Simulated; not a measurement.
We consider antifluorite Mg₂Si, described by r²SCAN (PAW).

Settings: plane-wave cutoff 600 eV, 10×10×10 k mesh, finite displacements, scalar-relativistic PAW data made under PBE.

Computed at the level's own relaxed cell.

Question: Give the computed electronic dielectric constant ε∞ and dielectric constant ε0 (ions relaxed).

Answer: 
- electronic dielectric constant ε∞ = 12.8
- dielectric constant ε0 (ions relaxed) = 19.7

It cost very roughly 10 core-minutes of CPU time.
